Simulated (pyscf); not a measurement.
A first-order saddle from PySCF, ωB97X-D3(BJ)/def2-SVP:

```
Ti
N 1 1.7463
H 2 1.0154 1 162.01
H 2 1.3441 3 115.31 1 -115.32
N 4 1.3488 2 142.04 3 160.87
H 5 1.0169 4 116.54 2 113.75
H 5 1.0169 6 110.05 4 -138.67
N 1 1.8763 2 112.61 3 129.86
C 8 1.4429 1 132.22 2 -9.83
H 9 1.0989 8 109.56 1 -2.27
H 9 1.1086 10 108.42 8 122.13
H 9 1.1088 10 108.25 11 115.94
C 8 1.4458 9 114.88 10 -177.71
H 13 1.1076 8 110.49 9 175.80
H 13 1.1083 14 106.74 8 121.95
H 13 1.1089 14 107.05 15 114.98
N 1 1.9008 2 115.74 3 -7.87
C 17 1.4451 1 127.80 2 146.07
H 18 1.1010 17 111.10 1 3.53
H 18 1.1089 19 107.24 17 122.26
H 18 1.1092 19 107.72 20 114.87
C 17 1.4495 18 112.69 19 177.25
H 22 1.1007 17 110.40 18 -177.20
H 22 1.1092 23 107.59 17 -122.27
H 22 1.1092 23 108.03 24 -115.38
```
Charge 0, spin multiplicity 1.

Surface: singlet, charge 0. Lowest wavenumbers (cm⁻¹): 1716i, 20, 54, 76, 86.

Q: Which two sides does it connect, and which bonds change?

A: H₃C–N(CH₃)–Ti(=NH)–N(CH₃)–CH₃ + ammonia (NH₃) ⇌ H₃C–N(CH₃)–Ti(NH₂)(NH₂)–N(CH₃)–CH₃, an addition across a multiple bond or ene-type step read from left to right: H–N broken and N–Ti, H–N formed. At ωB97M-D3(BJ)/def2-TZVP it lies -12.2 kcal/mol from the left side and +38.4 kcal/mol from the right (each side as separated species at their lowest minima found). On the reactant side the descent ends in an adduct with a N–Ti contact, 35.3 kcal/mol under the separated species and 20.5 kcal/mol under the saddle at ωB97X-D3(BJ)/def2-TZVP. At ωB97M-D3(BJ) the saddle lies under the separated reactants, which points to a path from their complex (located at ωB97X-D3(BJ) alone). What is counted as formed (N–Ti) is already present as a longer contact in the reactant adduct; forming that adduct is a step of its own. At the saddle there is also a short H–Ti contact that neither side keeps. At ωB97X-D3(BJ)/def2-TZVP the barrier from the zero used here is -14.8 kcal/mol. H₃C–N(CH₃)–Ti(=NH)–N(CH₃)–CH₃ lies 18.7 kcal/mol over its isomer H₃C–CH₂–N(CH₂–CH₃)–Ti(=NH)–NH₂ (electronic energy, ωB97M-D3(BJ)/def2-TZVP). One saddle was located; it need not be the lowest between these sides.
